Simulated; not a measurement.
Born–Oppenheimer molecular dynamics of BH7NP (10 atoms, charge 0, multiplicity 1). It starts at the highest image of a converged band. Of that band: Neighbouring images differ by up to 1.7 eV, so the band resolves the path poorly. A vibrational analysis at the climbing image gives one clearly imaginary mode, 1339i cm⁻¹: a first-order saddle point.

Level of theory: RKS B3LYP/def2-SVP.

* ensemble: NVE (velocity Verlet)
* time step: 0.5 fs
* steps asked: 200
* starting velocities drawn for: 300 K
* seed: 10290

Frames 1 fs apart, positions in Å.

Velocities at 50 fs (Å/ps):

```
B 6.51 -20.04 11.00
N 3.34 -17.12 2.57
H -17.96 -5.87 -16.14
H 33.38 -12.35 -7.98
H 6.64 -42.29 -11.58
H 6.45 -35.59 -5.23
P -3.67 15.38 -1.07
H 12.20 17.65 -32.47
H -0.32 -15.50 -43.91
H -43.91 74.28 -3.46
```

```xyz
10
Properties=species:S:1:pos:R:3 time_fs=50 energy_less_start_eV=-1.490 T=1742
B 0.148 -0.369 0.576
N 0.026 -0.666 1.934
H -0.845 -0.785 2.419
H 0.715 -0.374 2.609
H 1.212 -0.174 0.085
H -0.742 -0.640 -0.130
P -0.532 2.651 0.241
H -1.467 3.535 -0.427
H 0.173 3.856 0.656
H -1.147 2.613 1.434
10
Properties=species:S:1:pos:R:3 time_fs=51 energy_less_start_eV=-1.569 T=1817
B 0.154 -0.390 0.587
N 0.030 -0.683 1.937
H -0.865 -0.792 2.402
H 0.750 -0.387 2.601
H 1.221 -0.214 0.073
H -0.740 -0.675 -0.138
P -0.535 2.667 0.239
H -1.455 3.551 -0.459
H 0.173 3.839 0.612
H -1.197 2.687 1.439
10
Properties=species:S:1:pos:R:3 time_fs=52 energy_less_start_eV=-1.578 T=1826
B 0.162 -0.412 0.597
N 0.033 -0.699 1.940
H -0.886 -0.801 2.385
H 0.784 -0.403 2.591
H 1.232 -0.251 0.064
H -0.744 -0.709 -0.148
P -0.539 2.683 0.237
H -1.444 3.561 -0.488
H 0.179 3.822 0.568
H -1.256 2.761 1.454
10
Properties=species:S:1:pos:R:3 time_fs=53 energy_less_start_eV=-1.512 T=1763
B 0.169 -0.434 0.607
N 0.037 -0.715 1.944
H -0.902 -0.811 2.365
H 0.811 -0.424 2.578
H 1.245 -0.283 0.057
H -0.750 -0.739 -0.158
P -0.542 2.698 0.235
H -1.432 3.566 -0.515
H 0.193 3.811 0.528
H -1.318 2.834 1.471
10
Properties=species:S:1:pos:R:3 time_fs=54 energy_less_start_eV=-1.435 T=1689
B 0.175 -0.458 0.614
N 0.041 -0.729 1.950
H -0.909 -0.821 2.346
H 0.828 -0.450 2.562
H 1.258 -0.313 0.055
H -0.756 -0.765 -0.164
P -0.546 2.714 0.233
H -1.420 3.566 -0.541
H 0.218 3.810 0.492
H -1.377 2.907 1.483
10
Properties=species:S:1:pos:R:3 time_fs=55 energy_less_start_eV=-1.393 T=1648
B 0.182 -0.483 0.619
N 0.045 -0.744 1.956
H -0.907 -0.831 2.328
H 0.836 -0.480 2.546
H 1.268 -0.338 0.058
H -0.759 -0.785 -0.163
P -0.551 2.729 0.232
H -1.409 3.563 -0.566
H 0.254 3.821 0.460
H -1.429 2.978 1.484
10
Properties=species:S:1:pos:R:3 time_fs=56 energy_less_start_eV=-1.385 T=1641
B 0.189 -0.509 0.622
N 0.049 -0.757 1.963
H -0.897 -0.842 2.313
H 0.837 -0.513 2.535
H 1.276 -0.361 0.066
H -0.757 -0.800 -0.157
P -0.556 2.745 0.230
H -1.397 3.557 -0.592
H 0.297 3.841 0.433
H -1.470 3.046 1.472
10
Properties=species:S:1:pos:R:3 time_fs=57 energy_less_start_eV=-1.401 T=1656
B 0.196 -0.536 0.623
N 0.052 -0.771 1.969
H -0.885 -0.854 2.306
H 0.837 -0.548 2.533
H 1.281 -0.380 0.079
H -0.750 -0.809 -0.143
P -0.562 2.760 0.229
H -1.386 3.550 -0.620
H 0.345 3.864 0.409
H -1.499 3.111 1.446
10
Properties=species:S:1:pos:R:3 time_fs=58 energy_less_start_eV=-1.448 T=1701
B 0.202 -0.564 0.621
N 0.056 -0.784 1.975
H -0.875 -0.867 2.308
H 0.840 -0.582 2.543
H 1.284 -0.397 0.097
H -0.740 -0.814 -0.124
P -0.568 2.776 0.228
H -1.376 3.542 -0.650
H 0.392 3.886 0.387
H -1.514 3.172 1.405
10
Properties=species:S:1:pos:R:3 time_fs=59 energy_less_start_eV=-1.527 T=1778
B 0.208 -0.594 0.619
N 0.060 -0.797 1.980
H -0.870 -0.882 2.320
H 0.847 -0.615 2.566
H 1.288 -0.412 0.117
H -0.729 -0.816 -0.103
P -0.574 2.792 0.228
H -1.367 3.535 -0.683
H 0.432 3.903 0.366
H -1.515 3.229 1.352
10
Properties=species:S:1:pos:R:3 time_fs=60 energy_less_start_eV=-1.603 T=1851
B 0.214 -0.623 0.615
N 0.064 -0.810 1.983
H -0.870 -0.899 2.342
H 0.855 -0.649 2.599
H 1.292 -0.425 0.138
H -0.721 -0.815 -0.082
P -0.581 2.808 0.228
H -1.358 3.528 -0.719
H 0.463 3.912 0.346
H -1.505 3.284 1.290
10
Properties=species:S:1:pos:R:3 time_fs=61 energy_less_start_eV=-1.639 T=1885
B 0.221 -0.653 0.612
N 0.069 -0.822 1.987
H -0.871 -0.917 2.371
H 0.858 -0.683 2.635
H 1.300 -0.436 0.160
H -0.717 -0.814 -0.065
P -0.587 2.825 0.229
H -1.348 3.522 -0.758
H 0.483 3.911 0.327
H -1.487 3.336 1.223
```

Of the whole run (100 fs, mean temperature of the second half 1796 K): The conserved energy stayed within 0.21 meV per atom of its start (net change 0.14 meV per atom), so the integration is sound. The kinetic energy rose, since the run started high on the potential surface and went downhill. It ends in pieces (BH4N + H3P), so much of that is their flight and rotation, not heat. A run of 0.1 ps of so small a system gives no equilibrium averages. The orbitals stay closed-shell, which can raise the energy where a bond breaks towards radicals; this wasn't checked here.

Time of the run: 9.1 min on 1 thread of Arm Neoverse V1 (shared host), peak memory 0.17 GiB.
